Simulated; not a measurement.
Two isomers of C5H8O: A = `C=CC1(C)CO1`, B = `C1=COCCC1`.

Program: an electronic-structure code. Geometries: PBE0-D4/def2-TZVP. ΔE: electronic, gas phase. CCSD(T)/CBS is the MP2 limit (def2-TZVPP, def2-QZVPP) plus CCSD(T) − MP2 in def2-TZVPP, frozen cores. DFT in def2-TZVPP. B3LYP here is the variant with VWN-RPA as its local correlation; programs differ in this. Each species was taken in one conformer, which may not be the lowest.

A:

```xyz
14

C    -0.093   -0.971   -1.848
C    -0.665   -0.739   -0.676
C    -0.172    0.236    0.331
C     0.287   -0.360    1.632
C     0.312    1.546   -0.094
O    -0.983    1.405    0.469
H     0.798   -0.437   -2.161
H    -0.493   -1.707   -2.536
H    -1.550   -1.299   -0.382
H     0.567    0.427    2.333
H     1.143   -1.019    1.472
H    -0.515   -0.952    2.082
H     1.032    2.073    0.528
H     0.332    1.798   -1.151
```

B:

```xyz
14

C    -1.2415    0.3128   -0.6418
C    -1.4481    0.3314    0.6728
O    -0.5263    0.0416    1.6186
C     0.6600   -0.5585    1.1172
C     1.1624    0.1336   -0.1328
C     0.1080    0.0423   -1.2282
H    -2.0770    0.5442   -1.2911
H    -2.4013    0.5925    1.1181
H     0.4488   -1.6148    0.9036
H     1.3841   -0.5082    1.9312
H     2.1072   -0.3184   -0.4452
H     1.3638    1.1826    0.1045
H     0.3243    0.7645   -2.0218
H     0.1357   -0.9454   -1.7053
```

Which isomer does CCSD(T)/CBS put lower? Give the gap. (An estimate is asked.)

The calculation gave: B, by 103.5 kJ/mol.

Give E(B) − E(A) in kJ/mol with B2PLYP, PBE0-D4, B3LYP-D4, HF/def2-TZVPP, MP2/def2-TZVPP, PBE-D4, ωB97M-V. (Best estimate.)

Computed: B2PLYP -102.7, PBE0-D4 -110.9, B3LYP-D4 -105.3, HF/def2-TZVPP -108.7, MP2/def2-TZVPP -102.0, PBE-D4 -102.6, ωB97M-V -104.8. None reverses the order clearly.

Largest T1 diagnostic: 0.012.

In def2-TZVPP, CCSD(T) changes the Hartree–Fock value by +5.7 kJ/mol (the triples alone add +1.8 kJ/mol) and MP2 changes it by +6.7 kJ/mol. From PBE to PBE0 (25 % exact exchange), in def2-TZVPP and without D4, E(B) − E(A) moves by −8.8 kJ/mol.

Wall-clock times of runs on species here (14 atoms): PBE-D4/def2-TZVPP single point (2 runs), 2.6 to 3 s each; B3LYP-D4/def2-TZVPP single point (2 runs), 4.7 to 5.5 s each; B97M-V/def2-TZVPP single point, 10 s; MP2/def2-QZVPP single point (2 runs), 26 to 33 s each; PBE0-D4/def2-TZVP relaxation (2 runs), 29 to 37 s each; CCSD(T)/def2-TZVPP single point (2 runs), 7.9 to 14 min each. They ran on 4 threads of Arm Neoverse V2 or Intel Xeon Platinum 8375C. The hosts were shared, so the times are rough. The program was a development build.
